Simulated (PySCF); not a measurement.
# SiH2Cl2 (SiCl2H2) at 6 levels

Aim: a comparison of 6 runs (UPBE0/STO-3G, UMP2/STO-3G, QCISD(T)/STO-3G, CISD/STO-3G, CCSD(T)/STO-3G, FCI/STO-3G) of SiH2Cl2 (SiCl2H2). The job is set up through a Python script.

The calculation is run with PySCF 2.14.0.

**1. The system as given**

The species is SiH2Cl2 (5 atoms), meant as a singlet with charge 0. SMILES: `[H][Si]([H])(Cl)Cl`. The Si1–Cl2 distance was set to 4.421 Å, away from the relaxed value. At this shape the atoms don't form one bonded unit as the SMILES string has it.

Bond lengths: Si1–Cl3 2.010 Å, Si1–H4 1.455 Å, Si1–H5 1.455 Å. Angles: Cl3–Si1–H4 108.7°, Cl3–Si1–H5 108.7°, H4–Si1–H5 112.4°.

**2. The energy at UPBE0/STO-3G (run 1)**

File geometry.xyz:

```xyz
5
Cl2H2Si
Si    -0.123410     0.025360    -2.491257
Cl    -0.106910    -0.020950     1.929170
Cl     1.767060     0.040000    -3.172797
H     -0.790060     1.237160    -2.942187
H     -0.782670    -1.180520    -2.967557
```

File calc.py:

```python
from pyscf import gto, dft

mol = gto.Mole()
mol.atom = 'geometry.xyz'
mol.basis = 'sto-3g'
mol.spin = 0
mol.verbose = 4
mol.max_memory = 1860
mol.build()

mf = dft.UKS(mol)
mf.xc = 'pbe0'
mf.conv_tol = 1e-10
mf.grids.level = 5
mf.kernel()
if not mf.converged:
    mf = mf.newton().run(mf.mo_coeff, mf.mo_occ)
for _ in range(3):
    mo, _, stable, _ = mf.stability(return_status=True)
    if stable:
        break
    mf.kernel(mf.make_rdm1(mo, mf.mo_occ))

e_final = mf.e_tot
print('E(%s) = %.9f' % ('PBE0', e_final))
```

The run is started by

```bash
$ OMP_NUM_THREADS=1 python calc.py
```

What it wrote:

```text
PySCF version 2.14.0

[INPUT] num. atoms = 5
[INPUT] num. electrons = 50
[INPUT] charge = 0
[INPUT] spin (= nelec alpha-beta = 2S) = 0
[INPUT] symmetry False subgroup None
[INPUT] Mole.unit = angstrom
[INPUT] Symbol           X                Y                Z      unit          X                Y                Z       unit  Magmom
[INPUT]  1 Si    -0.123410000000   0.025360000000  -2.491257000000 AA   -0.233211101033   0.047923454519  -4.707793435906 Bohr   0.0
[INPUT]  2 Cl    -0.106910000000  -0.020950000000   1.929170000000 AA   -0.202030619977  -0.039589762310   3.645602947727 Bohr   0.0
[INPUT]  3 Cl     1.767060000000   0.040000000000  -3.172797000000 AA    3.339259445674   0.075589044983  -5.995717378842 Bohr   0.0
[INPUT]  4 H     -0.790060000000   1.237160000000  -2.942187000000 AA   -1.492997021974   2.337893572267  -5.559927637256 Bohr   0.0
[INPUT]  5 H     -0.782670000000  -1.180520000000  -2.967557000000 AA   -1.479031945913  -2.230859484572  -5.607869989036 Bohr   0.0

[... 50 lines left out ...]
[... the frontier-level lines of each cycle are left out ...]
[... 1 line left out ...]
[... 1 line left out ...]
[... 67 lines left out ...]
SCF not converged.
SCF energy = -1197.23771706874 after 50 cycles  <S^2> = 0.9312373  2S+1 = 2.1736948
[... 62 lines left out ...]
converged SCF energy = -1197.23934612108  <S^2> = 0.85141946  2S+1 = 2.0989707
[... 2 lines left out ...]
E(PBE0) = -1197.239346121
```

Wall time 65 s (1 thread of Arm Neoverse V1, shared host); peak memory 0.41 GiB.

**3. A single-point energy at UMP2/STO-3G (run 2)**

File job.py:

```python
from pyscf import gto, mp

mol = gto.Mole()
mol.atom = [
    ('Si', (-0.123410, 0.025360, -2.491257)),
    ('Cl', (-0.106910, -0.020950, 1.929170)),
    ('Cl', (1.767060, 0.040000, -3.172797)),
    ('H', (-0.790060, 1.237160, -2.942187)),
    ('H', (-0.782670, -1.180520, -2.967557)),
]
mol.spin = 0
mol.basis = 'sto-3g'
mol.max_memory = 1860
mol.verbose = 3
mol.build()

mf = mol.UHF()
mf.conv_tol = 1e-10
mf.kernel()
if not mf.converged:
    mf = mf.newton().run(mf.mo_coeff, mf.mo_occ)
for _ in range(3):
    mo, _, stable, _ = mf.stability(return_status=True)
    if stable:
        break
    mf.kernel(mf.make_rdm1(mo, mf.mo_occ))

pt = mp.MP2(mf, frozen=15).run()
e_tot = pt.e_tot
print(f'total energy: {e_tot:.8f} hartree')
```

The run is started by

```bash
$ OMP_NUM_THREADS=1 python job.py
```

What it wrote:

```text
WARN: HOMO -0.0772709049051534 >= LUMO -0.0772051210051206

converged SCF energy = -1195.74828920977  <S^2> = 0.34729177  2S+1 = 1.5456931
<class 'pyscf.scf.uhf.UHF'> wavefunction has an internal instability
converged SCF energy = -1195.883805856  <S^2> = 1.0011777  2S+1 = 2.2371211
<class 'pyscf.scf.uhf.UHF'> wavefunction is stable in the internal stability analysis
E(UMP2) = -1195.91655801369  E_corr = -0.0327521576971414
E(SCS-UMP2) = -1195.92159585316  E_corr = -0.0377899971615507
total energy: -1195.91655801 hartree
```

Wall time 1.4 s (1 thread of Arm Neoverse V1, shared host); peak memory 0.12 GiB.

Runs 3 to 5 aren't shown in full; the table further down has their settings and results.

**4. The energy at FCI/STO-3G (run 6)**

File input.py:

```python
from pyscf import gto, scf, mcscf
from pyscf import fci

mol = gto.M(
    atom='''
Si      -0.123410       0.025360      -2.491257
Cl      -0.106910      -0.020950       1.929170
Cl       1.767060       0.040000      -3.172797
H       -0.790060       1.237160      -2.942187
H       -0.782670      -1.180520      -2.967557
''',
    basis='sto-3g',
    spin=0,
    verbose=3,
    max_memory=1860,
)

myscf = scf.RHF(mol)
myscf.conv_tol = 1e-10
myscf.kernel()
if not myscf.converged:
    myscf = myscf.newton().run(myscf.mo_coeff, myscf.mo_occ)

cas = mcscf.CASCI(myscf, myscf.mo_coeff.shape[-1] - 15, (mol.nelec[0] - 15, mol.nelec[1] - 15))  # full CI above the frozen core
cas.fcisolver = fci.direct_spin0.FCI(mol)  # even spin states alone
cas.kernel()
print('<S^2> = %.4f' % cas.fcisolver.spin_square(cas.ci, cas.ncas, cas.nelecas)[0])
etot = cas.e_tot
print('Final energy', etot)
```

The run is started by

```bash
$ OMP_NUM_THREADS=1 python input.py
```

What it wrote:

```text
converged SCF energy = -1195.74591271859
CASCI E = -1195.93255374439  E(CI) = -56.5204570655017  S^2 = 0.0000000
<S^2> = 0.0000
Final energy -1195.9325537443942
```

Wall time 42 s (1 thread of Arm Neoverse V1, shared host); peak memory 0.34 GiB.

**5. Overview of the runs**

| run | level | integration grid | frozen core orbitals | follow instability | energy (Eh) | dipole moment (D) of the reference | HOMO energy (eV) | LUMO energy (eV) | wall time |
| --- | --- | --- | --- | --- | --- | --- | --- | --- | --- |
| 1 | UPBE0/STO-3G | 5 | – | yes | -1197.239346 | 2.84 | -4.67 | -3.54 | 65 s |
| 2 | UMP2/STO-3G | – | 15 | yes | -1195.916558 | 2.97 | -7.30 | 1.41 | 1.4 s |
| 3 | QCISD(T)/STO-3G | – | 15 | – | -1195.933895 | 9.85 | -5.03 | -1.18 | 1.1 s |
| 4 | CISD/STO-3G | – | 15 | – | -1195.902891 | 9.85 | -5.03 | -1.18 | 0.85 s |
| 5 | CCSD(T)/STO-3G | – | 15 | – | -1195.951428 | 9.85 | -5.03 | -1.18 | 1.3 s |
| 6 | FCI/STO-3G | – | 15 | – | -1195.932554 | 9.85 | -5.03 | -1.18 | 42 s |

**6. Outcome**

| quantity | value |
| --- | --- |
| run 6: total energy | -1195.93255 Eh |
| run 6: dipole moment (Hartree–Fock density) | 9.85 D |
| run 6: HOMO energy (Hartree–Fock orbitals) | -5.03 eV |
| run 6: LUMO energy (Hartree–Fock orbitals) | -1.18 eV |
| run 6: HOMO–LUMO gap (Hartree–Fock orbitals) | 3.85 eV |
| run 6: correlation energy (15 core orbitals frozen) | -186.6 mEh |

Against full CI in this basis: UMP2 +16.0 mEh; QCISD(T) -1.3 mEh; CISD +29.7 mEh; CCSD(T) -18.9 mEh. In runs 3, 5 the T1 diagnostic is large, so a single reference may not serve. In runs 1, 2, 3, 4, 5, 6 the basis is minimal, so dipoles, gaps and forces are rough. Spin contamination of the reference: run 2 ⟨S²⟩ = 1.00, run 1 ⟨S²⟩ = 0.85. Values this far off mean a mixture of spin states, so those rows aren't the state named. All runs together took 1.9 min, the longest 65 s.
